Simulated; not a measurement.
**H4OPSi−: structure from calculated spectroscopic constants**

These gas-phase data were calculated for one isomer of H4OPSi− at BLYP-D3(BJ)/def2-SVPD (harmonic, unscaled wavenumbers; equilibrium rotational constants with average atomic masses):

```
rotational constants            : 17.57, 3.565, 3.142 GHz
all wavenumbers above 1500 cm⁻¹ : 3644, 2205, 2028, 2009
```

Candidates:

(1) `[O-]P[SiH3]`, a singlet
(2) `O[SiH2][PH-]`, a singlet
(3) `[O-][SiH2]P`, a singlet

Which candidate do the data belong to?

Candidate (2). The band at 3644 cm⁻¹ lies where the O–H stretch is expected; (1), (3) have no mode between 3300 and 4000 cm⁻¹.

The same quantities for all candidates:

```
     rotational constants (GHz)  wavenumbers above 1500 cm⁻¹  E above the lowest, BLYP-D3(BJ)/def2-SVPD (kcal/mol)
(1)         18.21, 3.472, 3.087       2038, 2012, 2000, 1866                                                  23.1
(2)         17.57, 3.565, 3.142       3644, 2205, 2028, 2009                                                   0.0
(3)          18.69, 3.321, 2.98       2269, 2235, 1943, 1909                                                   1.5
```

Harmonic stretches to hydrogen usually lie a few per cent above observed fundamentals. Each candidate is one conformer. Programs: an electronic-structure code.

Run times: 6 timed runs behind this (inputs of 7 atoms) took 8.1 to 34 s of wall time each (median 28 s), on 2 threads of Arm Neoverse V1. Launch command: `dft run input.yaml --threads 2 --pin off --max-ram 4350MiB --events-out events.jsonl --progress --plain --runs-dir runs`. The hosts were shared, so the times are rough. The program was a development build.
